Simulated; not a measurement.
## Four-centre ligand exchange

Start structure (CH7FSi, closed shell), relaxed at PBE0-D4/def2-TZVP:

Si1  (-0.393, -0.740, -0.937)
F2  (0.025, 0.664, -1.595)
H3  (0.436, -1.790, -1.582)
H4  (-1.826, -0.964, -1.258)
C5  (-0.106, -0.672, 0.892)
H6  (0.898, 2.550, 0.030)
H7  (1.111, 2.944, 0.628)
H8  (-0.702, 0.119, 1.354)
H9  (-0.390, -1.624, 1.350)
H10  (0.946, -0.486, 1.118)
(Å)

The step: CH₅FSi ([CH3][SiH2][F]) + H₂ → CH₆Si ([CH3][SiH3]) + HF; bonds formed: Si1–H7, F2–H6; bonds broken: Si1–F2, H6–H7. Program: an electronic-structure code. Basis: def2-TZVPP and def2-QZVPP. Cores are frozen in the correlated methods. Extrapolation: Hartree–Fock as exp(−7.88 √X), correlation as X^−2.97. Energies below are by CCSD(T) at an estimated basis limit (MP2 extrapolated from triple and quadruple zeta, plus CCSD(T) − MP2 in triple zeta).

Task: What are the electronic barrier and the energy of the step, from the start structure to the end structure? (To be estimated.)

Result: By the calculation: Barrier 255.1 kJ/mol; step energy 109.7 kJ/mol (uphill); reverse barrier, their difference, 145.4 kJ/mol. Barrier and step energy count from the start structure, the reverse barrier from the end structure.

The saddle point: One imaginary mode of 1083i cm⁻¹.
```tsv
pair	start (Å)	saddle (Å)	end (Å)
Si1–H7	4.28	1.70	1.50
F2–H6	2.64	1.21	0.93
Si1–F2	1.61	1.97	3.50
H6–H7	0.75	0.96	1.70
```

Zero-point energy (harmonic, PBE0-D4): ZPE is 178.1 kJ/mol at the start and 184.6 kJ/mol at the saddle, so the barrier goes from 255.1 to 261.6 kJ/mol.

T1 diagnostic: at most 0.013.

Labels in which every atom is bracketed show which atoms are joined, not bond orders.

For scale, one of the runs: CCSD(T)/def2-TZVPP, 202 basis functions, launched by `dft run in.yaml --threads 2 --pin off --events-out ev --progress --plain --max-ram 4352MiB`. Hardware: 2 CPU threads, shared host. Wall time 51 s; peak host memory 2.5 GiB.
